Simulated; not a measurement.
The input, for the program:

```yaml
crystal:
  periodic: [false, false, false]
  atoms:
    - {symbol: Si, position_ang: [0.000000, 0.000000, 0.554993]}
    - {symbol: O, position_ang: [0.000000, 0.000000, -1.121434]}
    - {symbol: H, position_ang: [0.000000, 1.331946, 1.168229]}
    - {symbol: H, position_ang: [0.000000, -1.331946, 1.168229]}
basis:
  gaussian: {orbitals: cc-pVTZ}
magnetization: {spin_polarized: true, initial_magnetization: 4}
hamiltonian: {xc: hf}
output: {orbitals: {seedname: orbitals}}
```

```sh
$ dft run in.yaml --threads 1 --pin off --events-out ev --progress --plain --max-ram 2816MiB --backend cpu
```

The program prints:

```
691 factors; their error is unknown
mean field evaluation 1: about -9921.4522 eV, gradient 1.3e1 eV
mean field evaluation 2: about -9922.7976 eV, gradient 6.1e0 eV
mean field evaluation 4: about -9923.2965 eV, gradient 1.4e0 eV
mean field evaluation 8: about -9923.3687 eV, gradient 1.8e-1 eV
mean field evaluation 16: about -9921.6614 eV, gradient 1.3e1 eV
mean field evaluation 32: about -9921.9194 eV, gradient 9.9e-1 eV
mean field evaluation 64: about -9913.7494 eV, gradient 1.4e0 eV
mean field -9923.58195131 eV, -364.6849102654 hartree, gradient 2.6e-5 eV, S^2 6.021373; 3 other end points of the search recorded, 0 dependent functions left out
reference -9923.58195131 eV, -364.6849102654 hartree; 14, 10 occupied and 78, 82 virtual orbitals, 691 factors
Total energy: -9923.58195131 eV, -364.6849102654 hartree
```

Ran on 1 thread of AMD EPYC 7R13, shared host: 2.2 s wall, 0.24 GiB peak host memory.
